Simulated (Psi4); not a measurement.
**M06-2X/aug-cc-pVDZ run of CH4S2 (methyl hydrodisulfide)**

Aim: the vertical ionisation energy of CH4S2 (methyl hydrodisulfide) at M06-2X/aug-cc-pVDZ, from 2 runs. 

Program for the calculation: Psi4 1.11.

1 further run of the same task is left out (set aside as unsound or not needed).

### Step 1. Starting point

CH4S2: 7 atoms, total charge 0, spin state singlet. SMILES: `CSS`. The shape is that of a PBE0-D4/def2-TZVP optimisation. This is one conformer, not always the lowest.

Bond lengths: C1–S2 1.802 Å, S2–S3 2.037 Å, C1–H4 1.090 Å, C1–H5 1.089 Å, C1–H6 1.093 Å, S3–H7 1.349 Å. Angles: C1–S2–S3 103.0°, S2–C1–H4 111.1°, S2–C1–H5 110.8°, S2–C1–H6 106.0°, S2–S3–H7 99.3°, H4–C1–H5 110.4°, H4–C1–H6 109.2°, H5–C1–H6 109.3°.

### Step 2. Energy and gradient at M06-2X/aug-cc-pVDZ

File job.py:

```python
import psi4

psi4.set_memory(1600000000)
psi4.set_num_threads(1)
psi4.core.set_output_file('psi4.out', False)

m = psi4.geometry("""
C
S 1 1.802444
S 2 2.036867 1 103.00152
H 1 1.089785 2 111.10363 3 66.36618
H 1 1.089247 4 110.3557 2 123.27932
H 1 1.092726 5 109.30298 4 -120.12181
H 3 1.348768 2 99.27326 1 -87.63011
symmetry c1
""")

psi4.set_options({
    'puream': True,
    'e_convergence': 1e-09,
    'd_convergence': 1e-08,
    'scf_type': 'pk',
    'dft_radial_points': 99,
    'dft_spherical_points': 590,
})

e_tot, wfn = psi4.gradient("m06-2x/aug-cc-pVDZ", return_wfn=True)
psi4.oeprop(wfn, "LOWDIN_CHARGES", "DIPOLE", "MULLIKEN_CHARGES", title="M06-2X")
print('gradient / Eh bohr^-1')
print(e_tot.np.round(6))
print(f'energy = {wfn.energy():.10f} Eh')
```

Command:

```console
python job.py
```

psi4.out:

```text
[...]
  Running in c1 symmetry.
[...]
  Nuclear repulsion =  150.145597184467590
[...]
  Multiplicity = 1
[...]
  Nalpha       = 21
  Nbeta        = 21
[...]
    Number of basis functions: 113
[...]
   @RKS iter   1:  -836.68734032306543   -1.27881e-01   4.70173e-03 DIIS/ADIIS
[...]
   @RKS iter  12:  -836.83770358271636   -4.32010e-12   2.69876e-09 DIIS
[...]
    Orbital Energies [Eh]
    ---------------------
    Doubly Occupied:
       1A    -89.947739     2A    -89.946584     3A    -10.578276
       4A     -8.290813     5A     -8.288962     6A     -6.209500
       7A     -6.207937     8A     -6.206599     9A     -6.204544
      10A     -6.202028    11A     -6.199724    12A     -0.916726
      13A     -0.818181    14A     -0.694995    15A     -0.520211
      16A     -0.506193    17A     -0.479778    18A     -0.441864
      19A     -0.392083    20A     -0.312616    21A     -0.297091
[...]
  @RKS Final Energy:  -836.83770358271636
   => Energetics <=
    Nuclear Repulsion Energy =            150.1455971844675901
    One-Electron Energy =               -1452.2314709262229826
    Two-Electron Energy =                 492.8976524228203289
    DFT Exchange-Correlation Energy =     -27.6494822637812732
    Empirical Dispersion Energy =           0.0000000000000000
    VV10 Nonlocal Energy =                  0.0000000000000000
    Total Energy =                       -836.8377035827163581
[...]
  -Total Gradient:
     Atom            X                  Y                   Z
    ------   -----------------  -----------------  -----------------
       1        0.000187337840     0.000747289110     0.004729905468
       2        0.000313893422    -0.014554605885    -0.004831586302
       3       -0.004408342784     0.013574783677    -0.002413917411
       4        0.002852287286     0.001255874963     0.000843424780
       5       -0.002758997008     0.001759413693     0.000840061006
       6       -0.000285121128    -0.002907493354     0.000696566784
       7        0.003999889640     0.000117620115     0.000122161997
[...]
 Multipole Moments:
 ------------------------------------------------------------------------------------
     Multipole            Electronic (a.u.)      Nuclear  (a.u.)        Total (a.u.)
 ------------------------------------------------------------------------------------
 L = 1.  Multiply by 2.5417464519 to convert [e a0] to [Debye]
 Dipole X            :          0.8557902           -1.1752013           -0.3194111
 Dipole Y            :         -1.0458835            1.0706481            0.0247647
 Dipole Z            :          4.3898544           -5.0230278           -0.6331734
 Magnitude           :                                                    0.7096093
[...]
  Mulliken Charges: (a.u.)
   Center  Symbol    Alpha    Beta     Spin     Total
       1     C     2.69993  2.69993  0.00000  0.60014
       2     S     7.96233  7.96233  0.00000  0.07534
       3     S     8.02513  8.02513  0.00000 -0.05026
       4     H     0.61442  0.61442  0.00000 -0.22883
       5     H     0.60920  0.60920  0.00000 -0.21839
       6     H     0.61576  0.61576  0.00000 -0.23152
       7     H     0.47324  0.47324  0.00000  0.05353
   Total alpha = 21.00000, Total beta = 21.00000, Total charge =  0.00000
  Lowdin Charges: (a.u.)
[...]
```

On the terminal:

```text
gradient / Eh bohr^-1
[[ 0.000187  0.000747  0.00473 ]
 [ 0.000314 -0.014555 -0.004832]
 [-0.004408  0.013575 -0.002414]
 [ 0.002852  0.001256  0.000843]
 [-0.002759  0.001759  0.00084 ]
 [-0.000285 -0.002907  0.000697]
 [ 0.004     0.000118  0.000122]]
energy = -836.8377035827 Eh
```

Run time: 100 s. Hardware: 1 thread of AMD EPYC 7R43 (Zen 3), shared host; peak memory 0.75 GiB.

### Step 3. The doublet cation at the same level

File job.in:

```
memory 1.6 GB

molecule {
  1 2
  C     -0.757700     0.531000    -0.254500
  S      0.410700     0.313400     1.100600
  S      1.938900    -0.712100     0.227800
  H     -1.170500    -0.425600    -0.574100
  H     -0.285300     1.039300    -1.094100
  H     -1.562500     1.156200     0.139800
  H      1.487600    -1.970200     0.408600
  units angstrom
  symmetry c1
  no_reorient
  no_com
}

set basis aug-cc-pVDZ
set reference uks
set puream true
set e_convergence 1e-09
set d_convergence 1e-08
set scf_type pk
set dft_radial_points 99
set dft_spherical_points 590
set maxiter 100

energy_value, wavefunction = gradient('m06-2x', return_wfn=True)
oeprop(wavefunction, 'WIBERG_LOWDIN_INDICES', 'MULLIKEN_CHARGES', 'QUADRUPOLE')
```

Command:

```console
psi4 -i job.in -o job.out -n 1
```

job.out:

```text
[...]
  Running in c1 symmetry.
[...]
  Nuclear repulsion =  150.145612430684537
[...]
  Multiplicity = 2
[...]
  Nalpha       = 21
  Nbeta        = 20
[...]
    Number of basis functions: 113
[...]
   @UKS iter   1:  -836.34486427633487    2.14595e-01   4.65382e-03 DIIS/ADIIS
[...]
   @UKS iter  19:  -836.49456273861153   -8.52651e-12   3.18884e-09 DIIS
[...]
   @S^2 Observed:                7.540193991E-01
[...]
    Orbital Energies [Eh]
    ---------------------
    Alpha Occupied:
       1A    -90.275424     2A    -90.184986     3A    -10.802313
       4A     -8.609848     5A     -8.528288     6A     -6.534946
       7A     -6.525823     8A     -6.522335     9A     -6.447028
      10A     -6.444322    11A     -6.438553    12A     -1.190514
      13A     -1.053534    14A     -0.950592    15A     -0.764879
      16A     -0.740475    17A     -0.714716    18A     -0.689035
      19A     -0.643236    20A     -0.592833    21A     -0.541241
    Alpha Virtual:
      22A     -0.228726    23A     -0.167472    24A     -0.160529
      25A     -0.123754    26A     -0.108953    27A     -0.103417
[...]
  @UKS Final Energy:  -836.49456273861153
   => Energetics <=
    Nuclear Repulsion Energy =            150.1456124306845368
    One-Electron Energy =               -1441.3758121348753320
    Two-Electron Energy =                 482.2204233445865498
    DFT Exchange-Correlation Energy =     -27.4847863790072253
    Empirical Dispersion Energy =           0.0000000000000000
    VV10 Nonlocal Energy =                  0.0000000000000000
    Total Energy =                       -836.4945627386115348
[...]
  -Total Gradient:
     Atom            X                  Y                   Z
    ------   -----------------  -----------------  -----------------
       1        0.010453854553    -0.003504095142    -0.011687079831
       2        0.006953722937    -0.003879271076     0.008169872183
       3       -0.019316802833    -0.003512058882     0.000517627116
       4       -0.001357773671     0.007833188575     0.001432402922
       5       -0.008711013657    -0.000976901563     0.003008887894
       6        0.002283294026    -0.001711780951    -0.002168374168
       7        0.009693741908     0.005667593057     0.000742212548
[...]
 Multipole Moments:
 ------------------------------------------------------------------------------------
     Multipole            Electronic (a.u.)      Nuclear  (a.u.)        Total (a.u.)
 ------------------------------------------------------------------------------------
 L = 1.  Multiply by 2.5417464519 to convert [e a0] to [Debye]
 Dipole X            :        -58.9789340           59.5579314            0.5789974
 Dipole Y            :          6.1596458           -6.4127856           -0.2531398
 Dipole Z            :        -34.5383411           35.1632679            0.6249267
 Magnitude           :                                                    0.8887357
 L = 2.  Multiply by 1.3450342976 to convert [e a0^2] to [Debye ang]
 Quadrupole XX       :       -275.5322890          258.5401130          -16.9921760
 Quadrupole XY       :         92.8511895          -96.3525024           -3.5013129
[...]
  Mulliken Charges: (a.u.)
   Center  Symbol    Alpha    Beta     Spin     Total
       1     C     2.73054  2.73783 -0.00729  0.53164
       2     S     8.19905  7.33553  0.86352  0.46542
       3     S     7.93454  7.89337  0.04117  0.17209
       4     H     0.57576  0.55306  0.02271 -0.12882
       5     H     0.57085  0.53769  0.03316 -0.10854
       6     H     0.55724  0.56060 -0.00336 -0.11785
       7     H     0.43202  0.38192  0.05010  0.18605
   Total alpha = 21.00000, Total beta = 20.00000, Total charge =  1.00000
  Wiberg Bond Indices using Orthogonal Lowdin Orbitals:
[...]
```

Wall time 3.3 min (1 thread of AMD EPYC 7R43 (Zen 3), shared host); peak memory 0.76 GiB.

### Step 4. What came out

At M06-2X/aug-cc-pVDZ:

| quantity | value |
| --- | --- |
| singlet CH4S2: total energy | -836.83770 Eh |
| singlet CH4S2: dipole moment | 1.80 D |
| singlet CH4S2: HOMO energy | -8.08 eV |
| singlet CH4S2: LUMO energy | -0.17 eV |
| singlet CH4S2: HOMO–LUMO gap | 7.91 eV |
| singlet CH4S2: largest force on an atom | 0.789 eV/Å |
| doublet cation: total energy | -836.49456 Eh |
| doublet cation: HOMO energy (highest over α and β) | -14.63 eV |
| doublet cation: LUMO energy (lowest over α and β) | -10.54 eV |
| doublet cation: ⟨S²⟩ | 0.754 |
| doublet cation: largest force on an atom | 1.010 eV/Å |
| vertical ionisation energy (to the doublet cation) | 9.337 eV |

In words: Removing an electron at fixed nuclei costs 9.34 eV (215 kcal/mol). The largest force (singlet CH4S2) is 0.79 eV/Å: the shape isn't a stationary point for this species at this level. The negative HOMO energy of the first species, 8.08 eV, lies 1.25 eV below that difference.
